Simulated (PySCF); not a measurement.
**CCSDT/STO-6G run of [PH4]+ (phosphonium)**

What is the energy change on altering one bond length of [PH4]+ (phosphonium) at CCSDT/STO-6G? Input form: a Python script.

The results are computed with PySCF 2.14.0.

15 further runs of the same task are left out: 2 that didn't finish, 13 set aside as unsound or not needed.

## 1. Starting point

The species is [PH4]+ (5 atoms), meant as a singlet with charge +1. SMILES: `[PH4+]`. The shape is that of a GFN2-xTB optimisation.

Bond lengths: P1–H2 1.375 Å, P1–H3 1.375 Å, P1–H4 1.375 Å, P1–H5 1.375 Å. Angles: H2–P1–H3 109.5°, H2–P1–H4 109.5°, H2–P1–H5 109.5°, H3–P1–H4 109.5°, H3–P1–H5 109.5°, H4–P1–H5 109.5°.

## 2. A single-point energy at CCSDT/STO-6G

run.py

```python
from pyscf import gto, scf, cc

molecule = gto.M(
    atom='''
P   -0.000020   0.000000   0.000050
H    1.357460  -0.061330   0.210450
H   -0.617320  -1.016050   0.691010
H   -0.261860  -0.133750  -1.343340
H   -0.478250   1.211140   0.441830
''',
    spin=0,
    max_memory=1860,
    charge=1,
    verbose=3,
    basis='sto-6g',
)

mf = scf.RHF(molecule)
mf.conv_tol = 1e-10
mf.kernel()
if not mf.converged:
    mf = mf.newton().run(mf.mo_coeff, mf.mo_occ)

mycc = cc.CCSDT(mf, frozen=5)
mycc.kernel()
e_final = mycc.e_tot
print(f'total energy: {e_final:.8f} hartree')
```

The run is started by

```console
$ OMP_NUM_THREADS=1 python run.py
```

Log:

```text
converged SCF energy = -341.662807871712
_make_eris_incore_RCCSDT

WARN: A large `blksize` is being used, which may cause large memory consumption
      for storing contraction intermediates. If memory is sufficient, consider using
      `pyscf.cc.rccsdt_highm.RCCSDT` instead.

WARN: A large `blksize_oovv` is being used, which may cause large memory consumption
      for storing contraction intermediates. If memory is sufficient, consider using
      `pyscf.cc.rccsdt_highm.RCCSDT` instead.

WARN: A large `blksize_oooo` is being used, which may cause large memory consumption
      for storing contraction intermediates. If memory is sufficient, consider using
      `pyscf.cc.rccsdt_highm.RCCSDT` instead.

RCCSDT converged
E(RCCSDT) = -341.7338295241336   E_corr = -0.07102165242166278
E_corr(same-spin) = -0.000339129729242577
E_corr(oppo-spin) = -0.0706825226924202
total energy: -341.73382952 hartree
```

Wall time 0.66 s (1 thread of Arm Neoverse V1, shared host); peak memory 0.13 GiB.

## 3. The distorted shape at the same level

input.xyz

```xyz
5

P      0.052343     0.026747     0.268701
H      1.409823    -0.034583     0.479101
H     -0.564957    -0.989303     0.959661
H     -0.261860    -0.133750    -1.343340
H     -0.425887     1.237887     0.710481
```

input.py

```python
from pyscf import gto, cc

molecule = gto.M(
    atom='input.xyz',
    verbose=3,
    spin=0,
    charge=1,
    basis='sto-6g',
    max_memory=1860,
)

myscf = molecule.RHF()
myscf.conv_tol = 1e-10
myscf.kernel()
if not myscf.converged:
    myscf = myscf.newton().run(myscf.mo_coeff, myscf.mo_occ)

mycc = cc.CCSDT(myscf, frozen=5)
mycc.kernel()
e_final = mycc.e_tot
print('E = %.10f Eh' % e_final)
```

The run is started by

```console
$ OMP_NUM_THREADS=1 python input.py
```

Log:

```text
converged SCF energy = -341.630431774698
_make_eris_incore_RCCSDT

WARN: A large `blksize` is being used, which may cause large memory consumption
      for storing contraction intermediates. If memory is sufficient, consider using
      `pyscf.cc.rccsdt_highm.RCCSDT` instead.

WARN: A large `blksize_oovv` is being used, which may cause large memory consumption
      for storing contraction intermediates. If memory is sufficient, consider using
      `pyscf.cc.rccsdt_highm.RCCSDT` instead.

WARN: A large `blksize_oooo` is being used, which may cause large memory consumption
      for storing contraction intermediates. If memory is sufficient, consider using
      `pyscf.cc.rccsdt_highm.RCCSDT` instead.

RCCSDT converged
E(RCCSDT) = -341.7119736414613   E_corr = -0.08154186676374595
E_corr(same-spin) = -0.000434877593984799
E_corr(oppo-spin) = -0.0811069891697612
E = -341.7119736415 Eh
```

Run time: 0.76 s. Hardware: 1 thread of Arm Neoverse V1, shared host; peak memory 0.14 GiB.

## 4. Results

Level: CCSDT/STO-6G, 5 core orbitals frozen.

| quantity | value |
| --- | --- |
| first shape: total energy | -341.73383 Eh |
| first shape: HOMO energy (Hartree–Fock orbitals) | -22.62 eV |
| first shape: LUMO energy (Hartree–Fock orbitals) | 4.78 eV |
| first shape: HOMO–LUMO gap (Hartree–Fock orbitals) | 27.40 eV |
| first shape: correlation energy (5 core orbitals frozen) | -71.0 mEh |
| first shape: T1 diagnostic | 0.001 |
| distorted shape: total energy | -341.71197 Eh |
| distorted shape: HOMO energy (Hartree–Fock orbitals) | -20.62 eV |
| distorted shape: LUMO energy (Hartree–Fock orbitals) | 0.93 eV |
| distorted shape: HOMO–LUMO gap (Hartree–Fock orbitals) | 21.55 eV |
| distorted shape: correlation energy (5 core orbitals frozen) | -81.5 mEh |
| distorted shape: T1 diagnostic | 0.004 |
| energy change with the P1–H4 bond stretched from 1.375 to 1.650 Å | 0.595 eV |

With the P1–H4 bond stretched from 1.375 to 1.650 Å the energy rises by 0.59 eV (13.7 kcal/mol). The first shape isn't relaxed at this level, so the change isn't measured from a minimum. The minimal basis adds a large error of its own.
